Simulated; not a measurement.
# One shape, several levels: doublet [BF2]2+

We compute a comparison of 6 runs (U-r2SCAN/STO-3G, UB3LYP/STO-3G, USVWN5/STO-3G, UMP2/STO-3G, UBCCD(T)/STO-3G, UCCSDTQ/STO-3G) of doublet [BF2]2+. 

Program for the calculation: unnamed code.

6 further runs of the same task are left out: 5 that didn't finish, 1 set aside as unsound or not needed.

## (1) The molecule

[BF2]2+ has 3 atoms, charge +2, and is taken as a doublet. As SMILES of the parent species, `F[B+]F`. The coordinates come from a GFN2-xTB relaxation. That shape belongs to the parent species and isn't relaxed for this state.

Bond lengths: F1–B2 1.219 Å, B2–F3 1.219 Å. Angles: F1–B2–F3 179.9°.

## (2) A single-point energy at U-r2SCAN/STO-3G (run 1)

Input file job.yaml:

```yaml
basis:
  gaussian: {orbitals: STO-3G}
crystal:
  periodic: [false, false, false]
  atoms:
    - {symbol: F, position_ang: [0.327370, 1.133870, 0.305680]}
    - {symbol: B, position_ang: [0.000740, -0.000320, 0.000370]}
    - {symbol: F, position_ang: [-0.328120, -1.133550, -0.306050]}
magnetization: {spin_polarized: true, initial_magnetization: 1}
hamiltonian: {xc: r2scan}
accuracy: high
total_charge: 2
```

On the command line:

```sh
dft run job.yaml --threads 1 --pin off --max-ram 2610MiB --events-out events.jsonl --progress --plain --runs-dir runs
```

Output:

```text
Warning: RAYON_NUM_THREADS=1 ignored (pool sized by the plan → 1); use --threads N
Functional definition: r2SCAN
  name "r2SCAN"
  parameter k0 = 0.174
  parameter k1 = 0.065
  parameter a1 = 4.9479
  exchange = r2scan_x(k0 = k0, k1 = k1, a1 = a1)
  correlation = r2scan_c
245 factors; integrals over basis functions are off by at most 3.0e-8 eV
mean field evaluation 1: about -5988.2866 eV, gradient 2.2e1 eV
mean field evaluation 2: about -5985.4791 eV, gradient 3.4e1 eV
mean field evaluation 4: about -5991.6617 eV, gradient 2.4e-1 eV
mean field evaluation 8: about -5991.6117 eV, gradient 1.1e-2 eV
mean field evaluation 16: about -5991.6117 eV, gradient 5.0e-7 eV
mean field evaluation 32: about -5991.6115 eV, gradient 8.5e-2 eV
mean field evaluation 64: about -5991.6117 eV, gradient 8.0e-9 eV
mean field evaluation 96: about -5991.6117 eV, gradient 2.6e-8 eV
mean field evaluation 128: about -5991.6117 eV, gradient 2.2e-4 eV
mean field -5991.61167301 eV, -220.1876677230 hartree, gradient 2.3e-8 eV, S^2 0.768057; 8 other end points of the search recorded, 0 dependent functions left out
reference -5991.61167348 eV, -220.1876677400 hartree; 11, 10 occupied and 4, 5 virtual orbitals, 245 factors
Total energy: -5991.61167348 eV, -220.1876677400 hartree
```

It took 69 s on 1 thread of Arm Neoverse V1, shared host; peak memory 0.18 GiB.

## (3) The energy at UB3LYP/STO-3G (run 2)

Input file input.yaml:

```yaml
crystal:
  periodic: [false, false, false]
  atoms:
    - {symbol: F, position_ang: [0.327370, 1.133870, 0.305680]}
    - {symbol: B, position_ang: [0.000740, -0.000320, 0.000370]}
    - {symbol: F, position_ang: [-0.328120, -1.133550, -0.306050]}
basis:
  gaussian:
    orbitals: STO-3G
total_charge: 2
magnetization:
  spin_polarized: true
  initial_magnetization: 1
hamiltonian:
  xc: {name: B3LYP}
accuracy: high
```

On the command line:

```sh
dft run input.yaml --threads 1 --pin off --max-ram 2610MiB --events-out events.jsonl --progress --plain --runs-dir runs
```

Output:

```text
Warning: RAYON_NUM_THREADS=1 ignored (pool sized by the plan → 1); use --threads N
Functional definition: B3LYP
  name "B3LYP"
  parameter a0 = 0.2
  parameter ax = 0.72
  parameter ac = 0.81
  exchange = (1 - a0 - ax)*slater_x + ax*b88_x + a0*exact_x
  correlation = (1 - ac)*vwn_rpa_c + ac*lyp_c
245 factors; integrals over basis functions are off by at most 3.0e-8 eV
mean field evaluation 1: about -5989.0148 eV, gradient 2.3e1 eV
mean field evaluation 2: about -5987.1175 eV, gradient 3.3e1 eV
mean field evaluation 4: about -5992.8587 eV, gradient 1.4e-1 eV
mean field evaluation 8: about -5992.8359 eV, gradient 2.4e-3 eV
mean field evaluation 16: about -5992.8359 eV, gradient 8.9e-8 eV
mean field evaluation 32: about -5992.8359 eV, gradient 4.2e-7 eV
mean field -5992.83588034 eV, -220.2326565125 hartree, gradient 1.4e-8 eV, S^2 0.772241; 1 other end points of the search recorded, 0 dependent functions left out
reference -5992.83589764 eV, -220.2326571482 hartree; 11, 10 occupied and 4, 5 virtual orbitals, 245 factors
Total energy: -5992.83589764 eV, -220.2326571482 hartree
```

It took 8.4 s on 1 thread of Arm Neoverse V1, shared host; peak memory 0.11 GiB.

Runs 3 to 5 aren't shown in full; the table further down has their settings and results.

## (4) A single-point energy at UCCSDTQ/STO-3G (run 6)

Input file run.yaml:

```yaml
basis:
  gaussian:
    orbitals: STO-3G
crystal:
  periodic: [false, false, false]
  atoms:
    - {symbol: F, position_ang: [0.327370, 1.133870, 0.305680]}
    - {symbol: B, position_ang: [0.000740, -0.000320, 0.000370]}
    - {symbol: F, position_ang: [-0.328120, -1.133550, -0.306050]}
correlation:
  method: ccsdtq
  frozen_orbitals: {B: 1, F: 1}
scf:
  omitted_lower_state_checks: [cluster_reference, increment]
magnetization:
  spin_polarized: true
  initial_magnetization: 1
total_charge: 2
accuracy: high
```

On the command line:

```sh
dft run run.yaml --threads 1 --pin off --max-ram 2610MiB --events-out events.jsonl --progress --plain --runs-dir runs
```

Output:

```text
Warning: RAYON_NUM_THREADS=1 ignored (pool sized by the plan → 1); use --threads N
[... 15 lines left out ...]
3 core orbitals not correlated: weight in the atoms' cores, before any rotation towards them, 1.000 or more for the frozen orbitals, at most 0.000 for the correlated occupied ones
[... 34 lines left out ...]
WARN: these amplitudes may be one of several solutions (largest doubles amplitude 0.17, level shift 3.96 eV)
Total energy: -5974.47020526 eV, -219.5577304020 hartree
Checks for a lower state left out: cluster_reference, increment
```

Run time: 1.9 min. Hardware: 1 thread of Arm Neoverse V1, shared host; peak memory 1.5 GiB.

## (5) All runs side by side

```
run            level  frozen core orbitals  energy (Eh)   ⟨S²⟩  wall time
  1  U-r2SCAN/STO-3G                     –  -220.187668  0.768       69 s
  2    UB3LYP/STO-3G                     –  -220.232657  0.772      8.4 s
  3    USVWN5/STO-3G                     –  -218.685835  0.755        6 s
  4      UMP2/STO-3G                     3  -219.510735  0.939     0.28 s
  5  UBCCD(T)/STO-3G                     3  -219.555536  0.939     0.62 s
  6   UCCSDTQ/STO-3G                     3  -219.557730  0.939    1.9 min
```

## (6) Results

```
                                          quantity          value
                               run 6: total energy  -219.55773 Eh
run 6: correlation energy (3 core orbitals frozen)     -137.3 mEh
          run 6: ⟨S²⟩ of the reference determinant          0.939
                              run 6: T1 diagnostic          0.038
```

Totals of different functionals can't be ranked against each other. In runs 1, 2, 3, 4, 5, 6 the basis is minimal, so the values are rough. Spin contamination of the reference: run 4 ⟨S²⟩ = 0.94, run 5 ⟨S²⟩ = 0.94, run 6 ⟨S²⟩ = 0.94. All runs together took 3.3 min, the longest 1.9 min.
